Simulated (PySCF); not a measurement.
# FCI/STO-6G run of HNO2 (nitrous acid)

What is the vertical singlet–triplet gap of HNO2 (nitrous acid) at FCI/STO-6G? The job is set up through a Python script.

The results are computed with PySCF 2.14.0.

4 further runs of the same task are left out: 4 set aside as unsound or not needed.

## Step 1: The molecule

The species is HNO2 (4 atoms), meant as a singlet with charge 0. As SMILES, `O=NO`. Geometry: relaxed at GFN2-xTB.

Bond lengths: O1–N2 1.181 Å, N2–O3 1.392 Å, O3–H4 0.968 Å. Angles: O1–N2–O3 113.7°, N2–O3–H4 106.9°.

## Step 2: The energy at FCI/STO-6G

File calc.py:

```python
from pyscf import gto, mcscf
from pyscf import fci

molecule = gto.M(
    atom='O 0.424700 0.045690 1.471310; N 0.319310 -0.411420 0.387280; O -0.357270 0.415910 -0.505360; H -0.386730 -0.050180 -1.353230',
    max_memory=1860,
    spin=0,
    verbose=3,
    basis='sto-6g',
)

myscf = molecule.RHF()
myscf.conv_tol = 1e-10
myscf.kernel()
if not myscf.converged:
    myscf = myscf.newton().run(myscf.mo_coeff, myscf.mo_occ)

cas = mcscf.CASCI(myscf, myscf.mo_coeff.shape[-1] - 3, (molecule.nelec[0] - 3, molecule.nelec[1] - 3))  # full CI above the frozen core
cas.fcisolver = fci.direct_spin0.FCI(molecule)  # even spin states alone
cas.kernel()
print('<S^2> = %.4f' % cas.fcisolver.spin_square(cas.ci, cas.ncas, cas.nelecas)[0])
etot = cas.e_tot
print('E = %.10f Eh' % etot)
```

The run is started by

```console
$ OMP_NUM_THREADS=1 python calc.py
```

Standard output:

```text
converged SCF energy = -203.851773795593
CASCI E = -204.051786982683  E(CI) = -80.6105734281148  S^2 = 0.0000000
<S^2> = 0.0000
E = -204.0517869827 Eh
```

It took 5.7 s on 1 thread of Intel Xeon Platinum 8488C (Sapphire Rapids), shared host; peak memory 0.23 GiB.

## Step 3: The triplet at the same level

File calc.py:

```python
from pyscf import gto, mcscf

system = gto.M(
    atom='''
O    0.424700   0.045690   1.471310
N    0.319310  -0.411420   0.387280
O   -0.357270   0.415910  -0.505360
H   -0.386730  -0.050180  -1.353230
''',
    max_memory=1860,
    verbose=4,
    basis='sto-6g',
    spin=2,
)

mf = system.ROHF()
mf.conv_tol = 1e-10
mf.kernel()
if not mf.converged:
    mf = mf.newton().run(mf.mo_coeff, mf.mo_occ)

cas = mcscf.CASCI(mf, mf.mo_coeff.shape[-1] - 3, (system.nelec[0] - 3, system.nelec[1] - 3))  # full CI above the frozen core
cas.fix_spin_(ss=2.0)
cas.kernel()
e_final = cas.e_tot
print('Final energy', e_final)
```

The run is started by

```console
$ OMP_NUM_THREADS=1 python calc.py
```

Standard output:

```text
PySCF version 2.14.0

[INPUT] num. atoms = 4
[INPUT] num. electrons = 24
[INPUT] charge = 0
[INPUT] spin (= nelec alpha-beta = 2S) = 2
[INPUT] symmetry False subgroup None
[INPUT] Mole.unit = angstrom
[INPUT] Symbol           X                Y                Z      unit          X                Y                Z       unit  Magmom
[INPUT]  1 O      0.424700000000   0.045690000000   1.471310000000 AA    0.802566685103   0.086341586631   2.780372944334 Bohr   0.0
[INPUT]  2 N      0.319310000000  -0.411420000000   0.387280000000 AA    0.603408448835  -0.777471122169   0.731853133522 Bohr   0.0
[INPUT]  3 O     -0.357270000000   0.415910000000  -0.505360000000 AA   -0.675142452523   0.785955992468  -0.954991994310 Bohr   0.0
[INPUT]  4 H     -0.386730000000  -0.050180000000  -1.353230000000 AA   -0.730813784153  -0.094826456931  -2.557234083545 Bohr   0.0

[... 54 lines left out ...]
converged SCF energy = -203.820043667088
[... 1 line left out ...]
******** <class 'pyscf.mcscf.casci.CASCI'> ********
CAS (10e+8e, 13o), ncore = 3, nvir = 0
natorb = False
canonicalization = True
sorting_mo_energy = False
******** <class 'pyscf.fci.addons.SpinPenaltyFCISolver'> ********
max. cycles = 200
conv_tol = 1e-08
davidson only = True
linear dependence = 1e-12
level shift = 0.001
max iter space = 12
nroots = 1
pspace_size = 400
spin = None
Density matrix diagonal elements [1.99325066 1.99107431 1.98412322 1.96485289 1.96472463 1.97034244
 1.91206292 1.98171591 1.06579783 1.05012583 0.05266126 0.03818241
 0.0310857 ]
CASCI converged
CASCI E = -203.969199717720  E(CI) = -80.5280782832239  S^2 = 2.0000000
Final energy -203.96919971772041
```

It took 6.3 s on 1 thread of Intel Xeon Platinum 8488C (Sapphire Rapids), shared host; peak memory 0.2 GiB.

## Step 4: What came out

Level: FCI/STO-6G, 3 core orbitals frozen.

| quantity | value |
| --- | --- |
| singlet: total energy | -204.05179 Eh |
| singlet: dipole moment (Hartree–Fock density) | 1.77 D |
| singlet: HOMO energy (Hartree–Fock orbitals) | -9.22 eV |
| singlet: LUMO energy (Hartree–Fock orbitals) | 6.07 eV |
| singlet: HOMO–LUMO gap (Hartree–Fock orbitals) | 15.29 eV |
| singlet: correlation energy (3 core orbitals frozen) | -200.0 mEh |
| triplet: total energy | -203.96920 Eh |
| triplet: dipole moment (Hartree–Fock density) | 1.62 D |
| triplet: correlation energy (3 core orbitals frozen) | -149.2 mEh |
| vertical energy of the triplet above the singlet | 2.247 eV |

**Reading.** At this shape the triplet lies 2.25 eV (52 kcal/mol) above the singlet. In a minimal basis such a difference can be off by several eV, whatever the method. Mulliken charges (singlet) of the mean-field density run from -0.25 on O3 to +0.24 on H4; they depend strongly on the basis. Mulliken charges (triplet) of the mean-field density run from -0.22 on O3 to +0.25 on H4.
